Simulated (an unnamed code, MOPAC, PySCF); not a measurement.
Gas-phase reaction in SMILES: C=N[CH2-] → [CH-]1CN1

Property: isomerisation energy (enthalpy at 298 K), in kcal/mol. Conventions: 6-31G* and kin with 6d, 5d where marked; non-relativistic; frozen cores in correlated levels; no spin-orbit coupling; PM7 with its own dispersion and hydrogen-bond terms; no dispersion term unless named. CBS(X,Y): correlation extrapolated as X^-3; Hartree-Fock from the larger set. The bracket is a focal-point correction in the basis named. First-principles rows: single points at B3LYP-D3(BJ) geometries (unnamed code), with unscaled harmonic terms from B3LYP/6-31G* at its own minima. Semi-empirical rows: MOPAC heats of formation at their own minima for 298 K. Anions need diffuse functions, which STO-3G, LANL2DZ, def2-SVP, cc-pVDZ and Pople sets without + lack.

Coupled cluster (unnamed code) is a level with limits of its own, used here on species with T1 under 0.025 (0.045 for open shells) and stable references: RI-MP2/CBS(aug-cc-pVTZ,aug-cc-pVQZ)+[CCSD(T)-MP2]/aug-cc-pVTZ.

Value to compare with, RI-MP2/CBS(aug-cc-pVTZ,aug-cc-pVQZ)+[CCSD(T)-MP2]/aug-cc-pVTZ (unnamed code): 32.8 kcal/mol.

```json
[
 {"level": "PM3", "program": "MOPAC", "isomerisation energy (enthalpy at 298 K) (kcal/mol)": "42.5", "difference": "9.7"},
 {"level": "PM7", "program": "MOPAC", "isomerisation energy (enthalpy at 298 K) (kcal/mol)": "49.4", "difference": "16.6"},
 {"level": "BP86/6-31G* (5d)", "program": "PySCF", "isomerisation energy (enthalpy at 298 K) (kcal/mol)": "41.4", "difference": "8.6"},
 {"level": "B3LYP/6-31+G*", "program": "unnamed code", "isomerisation energy (enthalpy at 298 K) (kcal/mol)": "42.6", "difference": "9.8"},
 {"level": "M06-2X/6-31G* (5d)", "program": "PySCF", "isomerisation energy (enthalpy at 298 K) (kcal/mol)": "35.5", "difference": "2.7"},
 {"level": "MP2/6-31G*", "program": "unnamed code", "isomerisation energy (enthalpy at 298 K) (kcal/mol)": "34.7", "difference": "1.9"},
 {"level": "PBE/def2-TZVPD", "program": "unnamed code", "isomerisation energy (enthalpy at 298 K) (kcal/mol)": "37.4", "difference": "4.6"},
 {"level": "M06-2X/def2-TZVPD", "program": "PySCF", "isomerisation energy (enthalpy at 298 K) (kcal/mol)": "33.1", "difference": "0.3"},
 {"level": "wB97M-V/def2-TZVPD", "program": "unnamed code", "isomerisation energy (enthalpy at 298 K) (kcal/mol)": "33.0", "difference": "0.2"}
]
```

Among the 6 habitual levels, PM7 lies farthest from RI-MP2/CBS(aug-cc-pVTZ,aug-cc-pVQZ)+[CCSD(T)-MP2]/aug-cc-pVTZ (unnamed code) (16.6 kcal/mol) and MP2/6-31G* nearest (1.9); 6 of 6 lie above it, and their mean absolute difference is 8.2 kcal/mol, the median 9.1. One case shows no general order.

The levels are drawn from those run, B3LYP/6-31G* more often than the rest, none by its result; runs whose electronic state is in doubt are left out.
